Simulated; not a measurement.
Basis-set extrapolation for C2H2FNO, SMILES `N#COCF` (PBE0-D4/def2-TZVP geometry, frozen core). Multiplicity 1, RHF reference.

```json
{"": "HF", "def2-TZVPP": "-305.733791", "def2-QZVPP": "-305.746929"}
{"": "MP2 correlation", "def2-TZVPP": "-0.978127", "def2-QZVPP": "-1.054083"}
{"": "CCSD(T) correlation", "def2-TZVPP": "-1.028047", "def2-QZVPP": "-1.099116"}
```

Energies in hartree. Use E(X) = E(∞) + A·exp(−7.88·√X) for Hartree–Fock and E(X) = E(∞) + B·X^(−2.97) for correlation, with X = 3 and 4.

What is the CCSD(T) energy at the basis-set limit?

HF limit: -305.746929 + (-0.013138) × 0.13774 = -305.74874. Correlation limit: -1.099116 + (-0.071069) × 0.74074 = -1.15176. Total: -306.90050 hartree, 87.0 kcal/mol below CCSD(T)/def2-TZVPP.

Wall-clock times of runs on this molecule (7 atoms): PBE0-D4/def2-TZVPP single point, 1.7 s; PBE0-D4/def2-TZVP relaxation, 17 s. They ran on 2 threads of AMD EPYC 7R13. The hosts were shared with other jobs. The program was a development build.
